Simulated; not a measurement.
Born–Oppenheimer molecular dynamics of CH$_{7}$BO (10 atoms, charge 0, multiplicity 1). It starts at the highest image of a converged band. Of that band: Neighbouring images differ by up to 1.4 eV, so the band resolves the path poorly. A vibrational analysis at the climbing image gives one clearly imaginary mode, 1339i cm⁻¹: a first-order saddle point.

Level of theory: RKS B3LYP-D4/cc-pVDZ.

| Item | Value |
| --- | --- |
| ensemble | NVE (velocity Verlet) |
| time step | 0.5 fs |
| steps asked | 200 |
| starting velocities drawn for | 100 K |
| seed | 6773 |

First frame:

```xyz
10
Properties=species:S:1:pos:R:3
B -0.006 0.221 0.096
O -0.113 0.324 1.692
H -1.051 0.302 1.938
H 1.066 -0.238 -0.205
C -1.335 -0.219 -0.641
H -1.522 -1.294 -0.463
H -2.236 0.333 -0.317
H -1.252 -0.093 -1.735
H 0.152 1.590 -0.029
H 0.033 1.355 0.960
```

What does the run give?

All steps were run.

```json
{
  "steps done": "200",
  "time covered": "100 fs",
  "mean temperature over the second half": "1537 K",
  "spread of the potential energy over the second half": "7.0 meV per atom",
  "mean potential energy of the second half above the start": "-148.6 meV per atom"
}
```

The conserved energy stayed within 0.083 meV per atom of its start (net change -0.027 meV per atom), so the integration is sound. The kinetic energy rose, since the run started high on the potential surface and went downhill. It ends in pieces (CH5BO + H2), so much of that is their flight and rotation, not heat. A run of 0.1 ps of so small a system gives no equilibrium averages. The orbitals stay closed-shell, which can raise the energy where a bond breaks towards radicals; this wasn't checked here.

What happens to the structure?

Between its relaxed ends the band would form B1–H9, O2–H10 and break H9–H10. These pairs go: B1–H9 1.38 → 9.85 Å, O2–H10 1.27 → 10.94 Å, H9–H10 1.02 → 0.77 Å. In the last frame they stand as before the step (other bonds may differ from the relaxed reactants and products). Also parted: B1–H10 1.43 → 10.50 Å. It ends as CH5BO + H2. Pairs count as bonded within 1.25 times the sum of covalent radii (0.12 Å more for H–H). Another seed would give other details.

How do temperature and energy run in time?


| time (fs) | T (K) | potential energy less start (eV) | conserved less start (meV/atom) |
| --- | --- | --- | --- |
| 0 | 100 | 0.000 | 0.00 |
| 8 | 39 | 0.063 | 0.05 |
| 16 | 131 | -0.031 | 0.05 |
| 24 | 922 | -0.849 | 0.04 |
| 32 | 1419 | -1.364 | 0.02 |
| 40 | 1630 | -1.582 | -0.02 |
| 48 | 1551 | -1.501 | -0.01 |
| 56 | 1438 | -1.383 | 0.04 |
| 64 | 1644 | -1.597 | -0.03 |
| 72 | 1449 | -1.394 | 0.05 |
| 80 | 1552 | -1.502 | 0.01 |
| 88 | 1637 | -1.590 | -0.08 |
| 96 | 1518 | -1.466 | -0.02 |

The run took 5.5 min on 1 thread of Arm Neoverse V2, with other jobs on the host, peak memory 0.15 GiB.
